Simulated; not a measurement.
Input file for the program: R-B3LYP/def2-TZVPPD on HF (SMILES F) with ghost functions, monomers drawn apart or pushed together. Files ending in .json are basis or fitting sets from the Basis Set Exchange.

Input:
```yaml
crystal:
  periodic: [false, false, false]
  atoms:
    - {symbol: F, position_ang: [-0.00194010, -0.04565024, 0.24123662]}
    - {symbol: H, position_ang: [-0.53058077, -0.70195368, -0.14684528]}
basis:
  gaussian:
    orbitals: def2-TZVPPD.json
    ghost_atoms:
      - {symbol: F, position_ang: [-0.13498698, -0.31956945, 2.75802361]}
      - {symbol: H, position_ang: [0.01017449, -0.09776648, 1.86467050]}
hamiltonian:
  xc: {name: B3LYP}
scf: {lower_state_search: off}
```

### Question
What total energy does the run end on?

### Answer
-100.4952 hartree.
